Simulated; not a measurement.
**Molecular dynamics of ClH4NSi**

The input (input.yaml):

```yaml
crystal:
  periodic: [false, false, false]
  atoms:
    - { symbol: Si, position_ang: [-0.1094, 0.2187, 0.7231] }
    - { symbol: Cl, position_ang: [1.6565, -1.2243, -0.2728] }
    - { symbol: "N", position_ang: [-0.6886, 0.1163, -0.8374] }
    - { symbol: H, position_ang: [0.366, -0.5755, -1.2744] }
    - { symbol: H, position_ang: [0.6677, 1.2944, 1.329] }
    - { symbol: H, position_ang: [-0.7273, -0.6253, 1.7365] }
    - { symbol: H, position_ang: [-1.1649, 0.7956, -1.4042] }
magnetization:
  spin_polarized: true
basis:
  gaussian: { orbitals: "6-31G*" }
hamiltonian:
  xc: pbe0
  dispersion: d4
md:
  timestep: 0.5
  n_steps: 150
  ensemble: nve
  temperature: 600.0
  initial_velocities: maxwell_boltzmann
  seed: 950618
```

Launched with:

```bash
$ dft run input.yaml --threads 1 --pin off --max-ram 2048MiB --backend cpu --events-out ev --progress --plain --runs-dir out
```

It starts from a rough guess of a transition structure, not a stationary point.

Output, in part (step lines, the closing report, with atoms numbered from 0):

```
md step     0: t =     0.00 fs  T =   600.0 K  F+E_penalty+E_count = -21944.45887956 eV  E_kin = 0.387780 eV  conserved = -21944.07109957 eV  (26 SCF iters)
[... lines left out ...]
Total energy: -21945.58202871 eV, -806.4852643052 hartree
Atom 0 at    -0.080918     0.174034     0.326680 Å, force     1.165158    -2.460684    -0.747639 eV/Å
Atom 1 at     1.954293    -1.412501     0.041195 Å, force    -1.949789     1.462220    -0.267370 eV/Å
Atom 2 at    -1.353410     0.599983    -0.778040 Å, force     0.236050    -4.424560     0.305316 eV/Å
Atom 3 at    -1.412640     1.523303    -1.004555 Å, force    -0.091156     3.180905    -1.108993 eV/Å
Atom 4 at     0.821136     1.256633     0.584702 Å, force     0.092697     1.056353     0.209278 eV/Å
Atom 5 at    -0.403965    -0.731219     1.437322 Å, force    -0.533308     0.182295     0.071913 eV/Å
Atom 6 at    -1.891475    -0.017450    -1.453109 Å, force     1.080348     1.003472     1.537495 eV/Å
Dipole moment:    -1.090425     0.788171    -0.193304 e Å
```

The steps, from the saved trajectory:

```json
{"time (fs)": "0", "T (K)": "600", "potential energy less start (eV)": "0.000", "conserved less start (meV/atom)": "0.00"}
{"time (fs)": "2.5", "T (K)": "1017", "potential energy less start (eV)": "-0.266", "conserved less start (meV/atom)": "0.41"}
{"time (fs)": "5", "T (K)": "1657", "potential energy less start (eV)": "-0.700", "conserved less start (meV/atom)": "-2.37"}
{"time (fs)": "7.5", "T (K)": "2589", "potential energy less start (eV)": "-1.309", "conserved less start (meV/atom)": "-3.36"}
{"time (fs)": "10", "T (K)": "1344", "potential energy less start (eV)": "-0.477", "conserved less start (meV/atom)": "0.58"}
{"time (fs)": "12.5", "T (K)": "1448", "potential energy less start (eV)": "-0.547", "conserved less start (meV/atom)": "0.23"}
{"time (fs)": "15", "T (K)": "2797", "potential energy less start (eV)": "-1.442", "conserved less start (meV/atom)": "-3.09"}
{"time (fs)": "17.5", "T (K)": "2617", "potential energy less start (eV)": "-1.322", "conserved less start (meV/atom)": "-2.62"}
{"time (fs)": "20", "T (K)": "2739", "potential energy less start (eV)": "-1.380", "conserved less start (meV/atom)": "0.35"}
{"time (fs)": "22.5", "T (K)": "2613", "potential energy less start (eV)": "-1.298", "conserved less start (meV/atom)": "0.38"}
{"time (fs)": "25", "T (K)": "3983", "potential energy less start (eV)": "-2.207", "conserved less start (meV/atom)": "-2.99"}
{"time (fs)": "27.5", "T (K)": "3848", "potential energy less start (eV)": "-2.122", "conserved less start (meV/atom)": "-3.23"}
{"time (fs)": "30", "T (K)": "3327", "potential energy less start (eV)": "-1.762", "conserved less start (meV/atom)": "-0.02"}
{"time (fs)": "32.5", "T (K)": "2405", "potential energy less start (eV)": "-1.163", "conserved less start (meV/atom)": "0.45"}
{"time (fs)": "35", "T (K)": "3065", "potential energy less start (eV)": "-1.609", "conserved less start (meV/atom)": "-2.37"}
{"time (fs)": "37.5", "T (K)": "1927", "potential energy less start (eV)": "-0.864", "conserved less start (meV/atom)": "-0.89"}
{"time (fs)": "40", "T (K)": "2479", "potential energy less start (eV)": "-1.220", "conserved less start (meV/atom)": "-0.72"}
{"time (fs)": "42.5", "T (K)": "1928", "potential energy less start (eV)": "-0.853", "conserved less start (meV/atom)": "0.71"}
{"time (fs)": "45", "T (K)": "3875", "potential energy less start (eV)": "-2.135", "conserved less start (meV/atom)": "-2.59"}
{"time (fs)": "47.5", "T (K)": "3189", "potential energy less start (eV)": "-1.680", "conserved less start (meV/atom)": "-0.90"}
{"time (fs)": "50", "T (K)": "3470", "potential energy less start (eV)": "-1.861", "conserved less start (meV/atom)": "-0.85"}
{"time (fs)": "52.5", "T (K)": "2257", "potential energy less start (eV)": "-1.066", "conserved less start (meV/atom)": "0.76"}
{"time (fs)": "55", "T (K)": "3676", "potential energy less start (eV)": "-2.006", "conserved less start (meV/atom)": "-2.63"}
{"time (fs)": "57.5", "T (K)": "2243", "potential energy less start (eV)": "-1.060", "conserved less start (meV/atom)": "0.25"}
{"time (fs)": "60", "T (K)": "2556", "potential energy less start (eV)": "-1.269", "conserved less start (meV/atom)": "-0.65"}
{"time (fs)": "62.5", "T (K)": "1551", "potential energy less start (eV)": "-0.610", "conserved less start (meV/atom)": "0.73"}
{"time (fs)": "65", "T (K)": "3026", "potential energy less start (eV)": "-1.587", "conserved less start (meV/atom)": "-2.73"}
{"time (fs)": "67.5", "T (K)": "1777", "potential energy less start (eV)": "-0.761", "conserved less start (meV/atom)": "-0.08"}
{"time (fs)": "70", "T (K)": "1760", "potential energy less start (eV)": "-0.753", "conserved less start (meV/atom)": "-0.42"}
{"time (fs)": "72.5", "T (K)": "955", "potential energy less start (eV)": "-0.225", "conserved less start (meV/atom)": "0.65"}
{"time (fs)": "75", "T (K)": "2313", "potential energy less start (eV)": "-1.123", "conserved less start (meV/atom)": "-2.26"}
```

All steps were run. The conserved energy stayed within 3.9 meV per atom of its start (net change -2.3 meV per atom), so there is no drift, though single steps change it by up to 29 meV in the whole system, a sign of fast motions only just resolved. The kinetic energy rose, since the run started high on the potential surface and went downhill. A run of 0.075 ps of so small a system gives no equilibrium averages. The orbitals were unrestricted but ended closed-shell.

The planned step would form Cl2–H4 and break Si1–Cl2, N3–H4. These pairs go: Cl2–H4 1.76 → 4.59 Å, Si1–Cl2 2.49 → 2.60 Å, N3–H4 1.33 → 0.95 Å. In the last frame they stand as before the step (other bonds may differ from the relaxed reactants and products). It ends as one piece, ClH4NSi. Pairs count as bonded within 1.25 times the sum of covalent radii (0.12 Å more for H–H).

Last frame:

```xyz
7
Properties=species:S:1:pos:R:3
Si -0.081 0.174 0.327
Cl 1.954 -1.413 0.041
N -1.353 0.600 -0.778
H -1.413 1.523 -1.005
H 0.821 1.257 0.585
H -0.404 -0.731 1.437
H -1.891 -0.017 -1.453
```

The run took 8.4 min on 1 thread of Arm Neoverse V2 (shared host), peak memory 0.15 GiB.
